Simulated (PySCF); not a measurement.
## Structure elucidation problem

The spectra below were simulated for a compound C₃H₄O₂.

1H NMR (500 MHz, computed): δ 8.03 (dd, J = 1.8, 1.1 Hz, 1H), 8.02 (ddd, J = 15.3, 7.7, 1.1 Hz, 1H), 5.27 (dd, J = 15.3, 2.6 Hz, 1H), 5.04 (ddd, J = 7.7, 2.6, 1.8 Hz, 1H).

13C{1H} NMR (computed): δ 161.6 (CH), 147.9 (CH), 104.3 (CH2).

Theory: GFN2-xTB structure, shieldings: GIAO PBE0/pcSseg-1, spin–spin couplings from B3LYP/pcJ-1, in PySCF 2.14.0 with density-fitted response routines (gas phase, no relativistic terms, one computed conformer).

Shifts are taken against calculated references (same method and geometry level): TMS for 1H (σ = 31.72 ppm) and 13C (σ = 186.93 ppm).

**Question.** Choose the structure that fits.
A. O=C1COC1
B. O=C1CCO1
C. C=COC=O

**Answer.** C. 

- Rings plus π bonds: 2 (no ring in the answer).
- 3 carbon signals for 3 carbons: no two carbons are equivalent.
- Carbon types of the structure: 2 × CH, 1 × CH2, which accounts for all hydrogens.
- δC 161.6: ester carbonyl carbon; it is a carbonyl in resonance with an O or N lone pair, the region of acids, esters and amides.
- δC 147.9: alkene carbon bearing oxygen; an sp2 carbon further deshielded by the attached heteroatom.
- δC 104.3: β carbon of an enol-ether or enamine type C=C; the O or N lone pair pushes π density onto this β carbon and shields it.
- δH 8.02: hydrogen on an alkene carbon bearing oxygen.
- δH 5.27, 5.04: hydrogen on a β carbon of an enol-ether or enamine type C=C.

The others: O=C1COC1 would give 2 carbon signals, not 3; O=C1CCO1 would give 2 signals for carbon-bound and other non-exchanging H, not 4.

Multiplet labels drop couplings under 1 Hz and merge nearly equal ones. Unscaled 3J(H,H) at this level run about 10 % above measured values. Shifts are as computed. Against solution values, carbons near 30 ppm lie about +3 ppm off and those near 130 ppm about +5 ppm. Of 1211 compounds with measured shifts, 218 miss one by over three times the rms of a fit or turn the order of signals round; such compounds aren't used in these exercises.

Wall-clock times with 9 atoms in the input: PBE0/pcSseg-1 NMR shielding (3 runs), 4.5 to 6 s each; B3LYP/pcJ-1 indirect spin-spin coupling, 14 s. They ran on one thread (processor not recorded). The times give a sense of scale, and aren't a controlled comparison.
